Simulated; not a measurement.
Input (CCSD(T)/aug-cc-pVDZ):

Input:
```yaml
crystal:
  periodic: [false, false, false]
  atoms:
    - {symbol: C, position_ang: [-0.00957936, 0.00763515, -1.26573338]}
    - {symbol: C, position_ang: [0.00126974, -0.00101203, 0.16777228]}
    - {symbol: N, position_ang: [0.00988189, -0.00787628, 1.30570700]}
    - {symbol: H, position_ang: [0.00633831, 1.04329069, -1.61633999]}
    - {symbol: H, position_ang: [0.87344293, -0.52304743, -1.63235089]}
    - {symbol: H, position_ang: [-0.91661809, -0.49088277, -1.61860927]}
    - {symbol: H, position_ang: [0.01752135, -0.01396524, 2.31511772]}
basis:
  gaussian:
    orbitals: aug-cc-pVDZ
total_charge: 1
magnetization: {spin_polarized: false}
correlation: {method: ccsd_t, electrons: outside_noble_gas}
output: {forces: true}
```

Output:

```
Functional definition: HF
integrals: 0.15 GiB planned
1042 factors; integrals over basis functions are off by at most 1.3e-3 eV
mean field: 0.25 GiB planned
mean field evaluation 1: about -3595.3515 eV, gradient 3.9e1 eV
mean field evaluation 2: about -3595.3532 eV, gradient 3.9e1 eV
mean field evaluation 4: about -3598.7414 eV, gradient 4.7e0 eV
mean field evaluation 8: about -3598.7995 eV, gradient 1.7e-1 eV
mean field evaluation 16: about -3598.7912 eV, gradient 1.6e0 eV
mean field -3598.79968664 eV, -132.2534491300 hartree, gradient 1.3e-6 eV, S^2 0.000000; 0 other end points of the search recorded, 0 dependent functions left out
3 core orbitals not correlated
reference -3598.79968664 eV, -132.2534491300 hartree; 8, 8 occupied and 94, 94 virtual orbitals, 1042 factors
densities: 0.69 GiB planned
second order -11.63715878 eV of doubles, -0.00000000 eV of singles
coupled cluster: 0.44 GiB planned
cycle   1  -11.88330368 eV  change   -2.5e-1 eV  update   8.4e-2
cycle   2  -12.21993395 eV  change   -3.4e-1 eV  update   2.6e-2
cycle   3  -12.31592636 eV  change   -9.6e-2 eV  update   1.3e-2
cycle   4  -12.31446693 eV  change    1.5e-3 eV  update   3.2e-3
cycle   5  -12.31692106 eV  change   -2.5e-3 eV  update   1.1e-3
cycle   6  -12.31705687 eV  change   -1.4e-4 eV  update   2.3e-4
cycle   7  -12.31706321 eV  change   -6.3e-6 eV  update   6.6e-5
cycle   8  -12.31711898 eV  change   -5.6e-5 eV  update   1.8e-5
cycle   9  -12.31711818 eV  change    8.0e-7 eV  update   6.1e-6
perturbative correction -0.47085795 eV, -0.0173037105 hartree
the calculation of the forces begins
Total energy: -3611.58766277 eV, -132.7233985849 hartree
Atom 0 at    -0.009579     0.007635    -1.265733 Å, force    -0.006727     0.005362    -0.888831 eV/Å
Atom 1 at     0.001270    -0.001012     0.167772 Å, force    -0.014037     0.011188    -1.854765 eV/Å
Atom 2 at     0.009882    -0.007876     1.305707 Å, force     0.020440    -0.016291     2.700716 eV/Å
Atom 3 at     0.006338     1.043291    -1.616340 Å, force     0.005837     0.365394    -0.094967 eV/Å
Atom 4 at     0.873443    -0.523047    -1.632351 Å, force     0.311909    -0.187495    -0.100618 eV/Å
Atom 5 at    -0.916618    -0.490883    -1.618609 Å, force    -0.319950    -0.176142    -0.095768 eV/Å
Atom 6 at     0.017521    -0.013965     2.315118 Å, force     0.002530    -0.002016     0.334233 eV/Å
Dipole moment:     0.002123    -0.001692     0.280543 e Å
```

It need not be the lowest isomer of its formula.
